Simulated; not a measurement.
A nudged elastic band was laid between two geometries of C$_{4}$H$_{3}$NO (9 atoms, charge 0, multiplicity 1).

Method: RKS B3LYP-D4/6-31G*.

```json
{"movable images": "9", "climbing image": "yes", "spring": "5.0 eV/Å²", "optimiser": "quadratic models (default)", "start path": "through a guess of the saddle point", "force threshold": "0.05 eV/Å", "iteration limit": "60", "end points": "relaxed"}
```

Image 0:

```xyz
9
Properties=species:S:1:pos:R:3
N 1.297 -2.513 0.021
C 0.693 -1.310 -0.038
C 0.131 -0.230 -0.028
C -0.494 0.980 -0.027
C -1.059 2.055 0.007
O -1.632 3.233 -0.099
H 2.308 -2.503 -0.065
H 0.877 -3.245 -0.542
H -2.032 3.486 0.752
```

Image 10:

```xyz
9
Properties=species:S:1:pos:R:3
N 1.381 -2.453 -0.328
C 0.734 -1.279 -0.199
C 0.163 -0.204 -0.149
C -0.479 0.995 -0.082
C -1.060 2.058 0.011
O -1.653 3.230 -0.036
H 2.241 -2.547 0.203
H 0.804 -3.286 -0.269
H -2.041 3.440 0.832
```

What changes between the two ends?

No bond is made or broken.

What energy profile does the band end with?

It converged. The highest image is number 4 of 0 to 10, 0.8 kcal/mol above the first end and 0.7 kcal/mol above the last; the last end lies 0.1 kcal/mol above the first. A vibrational analysis at the climbing image gives one clearly imaginary mode, 415i cm⁻¹: a first-order saddle point.

```tsv
image	path coordinate (Å)	energy (kcal/mol)
0	0.00	0.0
1	0.09	0.0
2	0.18	0.3
3	0.27	0.6
4	0.36	0.8
5	0.42	0.7
6	0.48	0.5
7	0.53	0.3
8	0.59	0.2
9	0.64	0.1
10	0.70	0.1
```

What is the geometry of the highest image?


```xyz
9
Properties=species:S:1:pos:R:3:forces:R:3
N 1.324 -2.469 -0.146 0.00 -0.01 -0.01
C 0.703 -1.292 -0.117 0.02 0.01 0.02
C 0.144 -0.207 -0.088 -0.02 -0.01 -0.01
C -0.483 1.000 -0.058 0.01 0.00 -0.01
C -1.052 2.072 -0.001 -0.01 0.01 0.02
O -1.624 3.253 -0.075 0.00 0.00 -0.01
H 2.291 -2.559 0.125 0.00 0.00 0.00
H 0.842 -3.310 -0.428 0.00 0.00 0.00
H -2.057 3.465 0.771 0.00 0.00 0.00
```

What are the harmonic wavenumbers there?

415i, 119, 119, 239, 267, 321, 437, 449, 596, 684, 720, 1119, 1139, 1273, 1480, 1657, 2307, 2376, 3583, 3659, 3680 cm⁻¹.

Run time: 3.9 min on 2 threads of Intel(R) Xeon(R) 6975P-C (Granite Rapids) (shared host), peak memory 0.2 GiB.
